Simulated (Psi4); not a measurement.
# wB97X-D/6-31G(d) (spherical functions, sweep point 4) run of C4H2 (SMILES C#CC#C)

What is the vertical electron affinity of C4H2 at wB97X-D/6-31G* (spherical functions, sweep point 4)? The job is set up through a Python script.

The calculation is run with Psi4 1.11.

### Step 1. The molecule

The species is C4H2 (6 atoms), meant as a singlet with charge 0. SMILES: `C#CC#C`. The shape is that of a PBE0-D4/def2-TZVP optimisation.

Bond lengths: C1–C2 1.205 Å, C2–C3 1.364 Å, C3–C4 1.205 Å, C1–H5 1.064 Å, C4–H6 1.064 Å. Angles: C1–C2–C3 180.0°, C2–C3–C4 180.0°, C2–C1–H5 180.0°, C3–C4–H6 180.0°.

### Step 2. A single-point energy at wB97X-D/6-31G(d) (spherical functions, sweep point 4)

File c4h2.py:

```python
import psi4

psi4.set_memory(1600000000)
psi4.set_num_threads(1)
psi4.core.set_output_file('output.dat', False)

geom = psi4.geometry("""
C      1.419140    -1.102190     0.574700
C      0.512970    -0.398530     0.207720
C     -0.513080     0.398350    -0.207780
C     -1.419150     1.102170    -0.574710
H      2.219890    -1.723930     0.898960
H     -2.219770     1.724120    -0.898890
symmetry c1
""")

psi4.set_options({
    'puream': True,
    'scf_type': 'pk',
    'dft_radial_points': 99,
    'dft_spherical_points': 590,
})

result = psi4.energy('wb97x-d/6-31G*')
print(f'total energy {result:.8f} hartree = {result * 27.211386:.5f} eV')
```

On the command line:

```
python c4h2.py
```

output.dat (excerpt; [...] marks lines left out):

```text
[...]
  Running in c1 symmetry.
[...]
  Nuclear repulsion =   77.394978153830465
[...]
  Multiplicity = 1
[...]
  Nalpha       = 13
  Nbeta        = 13
[...]
    Number of basis functions: 60
[...]
   @RKS iter   1:  -153.32333598734073   -8.66179e-01   6.48113e-03 DIIS/ADIIS
[...]
   @RKS iter   7:  -153.41071896146769   -2.14704e-08   3.13749e-07 DIIS
[...]
    Orbital Energies [Eh]
    ---------------------
    Doubly Occupied:
       1A    -10.321339     2A    -10.320905     3A    -10.311866
       4A    -10.311859     5A     -0.900750     6A     -0.840332
       7A     -0.721027     8A     -0.625648     9A     -0.599086
      10A     -0.439641    11A     -0.439641    12A     -0.335780
      13A     -0.335780
[...]
  @RKS Final Energy:  -153.41071896146769
   => Energetics <=
    Nuclear Repulsion Energy =             77.3949781538304649
    One-Electron Energy =                -358.1699946911851953
    Two-Electron Energy =                 142.7104730753412980
    DFT Exchange-Correlation Energy =     -15.3454595969530718
    Empirical Dispersion Energy =          -0.0007159025011444
    VV10 Nonlocal Energy =                  0.0000000000000000
    Total Energy =                       -153.4107189614676940
[...]
 Multipole Moments:
 ------------------------------------------------------------------------------------
     Multipole            Electronic (a.u.)      Nuclear  (a.u.)        Total (a.u.)
 ------------------------------------------------------------------------------------
 L = 1.  Multiply by 2.5417464519 to convert [e a0] to [Debye]
 Dipole X            :         -0.0002139            0.0003054            0.0000915
 Dipole Y            :         -0.0000677            0.0000998            0.0000321
 Dipole Z            :          0.0000013           -0.0000018           -0.0000005
 Magnitude           :                                                    0.0000970
[...]
```

On the terminal:

```text
total energy -153.41071896 hartree = -4174.51829 eV
```

It took 6 s on 1 thread of Intel Xeon 6975P-C (Granite Rapids), shared host; peak memory 0.75 GiB.

### Step 3. The doublet anion

File c4h2.py:

```python
import psi4

psi4.set_memory(1600000000)
psi4.set_num_threads(1)
psi4.set_output_file('output.dat', False)

mol = psi4.geometry("""
-1 2
C      1.419140    -1.102190     0.574700
C      0.512970    -0.398530     0.207720
C     -0.513080     0.398350    -0.207780
C     -1.419150     1.102170    -0.574710
H      2.219890    -1.723930     0.898960
H     -2.219770     1.724120    -0.898890
symmetry c1
""")

psi4.set_options({
    'reference': 'uks',
    'puream': True,
    'scf_type': 'pk',
    'dft_radial_points': 99,
    'dft_spherical_points': 590,
    'maxiter': 100,
})

energy_value, wavefunction = psi4.energy("wb97x-d/6-31G*", molecule=mol, return_wfn=True)
print(f'wb97x-d/6-31G* energy: {energy_value:.10f} Eh')
for k, v in sorted(psi4.core.scalar_variables().items()):
    print(f'{k:45s} {v:18.10f}')
```

On the command line:

```
python c4h2.py
```

output.dat (excerpt; [...] marks lines left out):

```text
[...]
  Running in c1 symmetry.
[...]
  Nuclear repulsion =   77.394978153830465
[...]
  Multiplicity = 2
[...]
  Nalpha       = 14
  Nbeta        = 13
[...]
    Number of basis functions: 60
[...]
   @UKS iter   1:  -153.12727531812368   -6.70118e-01   9.61602e-03 DIIS/ADIIS
[...]
   @UKS iter   9:  -153.33815981474638   -3.34268e-08   5.03963e-07 DIIS
[...]
   @S^2 Observed:                7.603981494E-01
[...]
    Orbital Energies [Eh]
    ---------------------
    Alpha Occupied:
       1A    -10.056217     2A    -10.055736     3A    -10.034913
       4A    -10.034909     5A     -0.641959     6A     -0.585219
       7A     -0.468440     8A     -0.381941     9A     -0.346594
      10A     -0.198052    11A     -0.188043    12A     -0.107531
      13A     -0.088093    14A      0.092921
    Alpha Virtual:
      15A      0.294957    16A      0.387290    17A      0.398042
      18A      0.470703    19A      0.493366    20A      0.606432
      21A      0.720825    22A      0.738990    23A      0.770132
      24A      0.821076    25A      0.821634    26A      0.875805
[...]
  @UKS Final Energy:  -153.33815981474638
   => Energetics <=
    Nuclear Repulsion Energy =             77.3949781538304649
    One-Electron Energy =                -364.7876736258245955
    Two-Electron Energy =                 149.5803557276362028
    DFT Exchange-Correlation Energy =     -15.5251041678873225
    Empirical Dispersion Energy =          -0.0007159025011444
    VV10 Nonlocal Energy =                  0.0000000000000000
    Total Energy =                       -153.3381598147463762
[...]
 Multipole Moments:
 ------------------------------------------------------------------------------------
     Multipole            Electronic (a.u.)      Nuclear  (a.u.)        Total (a.u.)
 ------------------------------------------------------------------------------------
 L = 1.  Multiply by 2.5417464519 to convert [e a0] to [Debye]
 Dipole X            :         -0.0002710            0.0003054            0.0000344
 Dipole Y            :         -0.0000668            0.0000998            0.0000330
 Dipole Z            :          0.0000130           -0.0000018            0.0000112
 Magnitude           :                                                    0.0000489
[...]
```

Standard output:

```text
wb97x-d/6-31G* energy: -153.3381598147 Eh
CURRENT ENERGY                                   -153.3381598147
CURRENT REFERENCE ENERGY                         -153.3381598147
DD SOLVATION ENERGY                                 0.0000000000
DFT FUNCTIONAL TOTAL ENERGY                      -153.3374439122
DFT TOTAL ENERGY                                 -153.3381598147
DFT VV10 ENERGY                                     0.0000000000
DFT XC ENERGY                                     -15.5251041679
DISPERSION CORRECTION ENERGY                       -0.0007159025
GRID ELECTRONS ALPHA                               14.0000000244
GRID ELECTRONS BETA                                13.0000000241
GRID ELECTRONS TOTAL                               27.0000000486
NUCLEAR REPULSION ENERGY                           77.3949781538
ONE-ELECTRON ENERGY                              -364.7876736258
PCM POLARIZATION ENERGY                             0.0000000000
PE ENERGY                                           0.0000000000
SCF ITERATION ENERGY                             -153.3381598147
SCF ITERATIONS                                      9.0000000000
SCF TOTAL ENERGY                                 -153.3381598147
TWO-ELECTRON ENERGY                               149.5803557276
WB97X-D DISPERSION CORRECTION ENERGY               -0.0007159025
XC GRID RADIAL POINTS                              99.0000000000
XC GRID SPHERICAL POINTS                          590.0000000000
XC GRID TOTAL POINTS                           328818.0000000000
```

Wall time 9.6 s (1 thread of Intel Xeon 6975P-C (Granite Rapids), shared host); peak memory 0.75 GiB.

### Step 4. Summary of results

At wB97X-D/6-31G* (spherical functions, sweep point 4):

| quantity | value |
| --- | --- |
| singlet C4H2: total energy | -153.41072 Eh |
| singlet C4H2: dipole moment | 0.00 D |
| singlet C4H2: HOMO energy | -9.14 eV |
| singlet C4H2: LUMO energy | 1.43 eV |
| singlet C4H2: HOMO–LUMO gap | 10.56 eV |
| singlet C4H2: dispersion energy | -1.88 kJ/mol |
| doublet anion: total energy | -153.33816 Eh |
| doublet anion: HOMO energy (highest over α and β) | 2.53 eV |
| doublet anion: LUMO energy (lowest over α and β) | 8.03 eV |
| doublet anion: dispersion energy | -1.88 kJ/mol |
| doublet anion: ⟨S²⟩ | 0.760 |
| vertical electron affinity (to the doublet anion) | -1.974 eV |

**Reading.** The anion lies 1.97 eV (46 kcal/mol) above the neutral: the electron isn't bound at this level, and such a value depends on the basis. Without diffuse functions anions come out too high. The HOMO (doublet anion) lies at positive energy, 2.53 eV; only total energies tell whether the electron is bound.
